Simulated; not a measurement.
Molecule: CF$_{2}$, charge 0, multiplicity 3. This is an excited triplet: at this geometry the singlet lies 2.05 eV lower at RI-MP2/CBS(aug-cc-pVTZ,aug-cc-pVQZ)+[CCSD(T)-MP2]/aug-cc-pVTZ. SMILES: F[C]F
Structure (B3LYP-D3(BJ)/def2-TZVP minimum search):
```xyz
3

F     -1.1297    -0.2200     0.0141
C     -0.0234     0.4961     0.0204
F      1.1453    -0.1107    -0.0277
```
Charge 0, spin multiplicity 3.

Computed values are from the program. Cores are frozen in the correlated levels unless marked. UHF or UKS for open shells. Spin-orbit coupling is left out. Non-relativistic. Basis-set limits of correlation are two-point, X^-3; Hartree-Fock from the larger set.

```
Item                                                                    Value
---------------------------  ------------------------------------------------
total energy                     -237.4412 Eh at CCSD(T)/CBS(cc-pVTZ,cc-pVQZ)
dipole moment                                   0.44 D at CCSD(T)/aug-cc-pVDZ
zero-point energy            4.2 kcal/mol at B3LYP-D3(BJ)/def2-TZVP, harmonic
highest harmonic wavenumber               1299 cm⁻¹ at B3LYP-D3(BJ)/def2-TZVP
T1 diagnostic                                           0.017 at CCSD/cc-pVQZ
```
